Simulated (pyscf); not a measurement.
Thermochemistry of product channels of H₂S + ethylene (H₂C=CH₂) on the singlet surface, in kcal/mol, from ωB97M-D3(BJ)/def2-TZVP energies (ideal gas, 1 atm, RRHO with modes under 100 cm⁻¹ raised to 100, one conformer, R ln 2 for rigid chiral ones). PySCF, gas phase, ωB97X-D3(BJ)/def2-SVP geometries.

```
products                      ΔE  ΔH(298 K)  ΔG(298 K)  ΔG(1200 K)
-------------------------  -----  ---------  ---------  ----------
H₃C–CH₂–SH                 -23.9      -19.7      -10.0       +18.8
H₂C=CH–SH + hydrogen (H₂)      …      +11.5      +13.2       +15.2
```

### Question
Complete the blanks.

### Answer

- H₂C=CH–SH + hydrogen (H₂), ΔE: +14.2

The channel to H₃C–CH₂–SH turns unfavourable between 298 and 1200 K (ΔG from -10.0 kcal/mol to +18.8 kcal/mol).

These are energies of the channels, which say nothing of barriers.
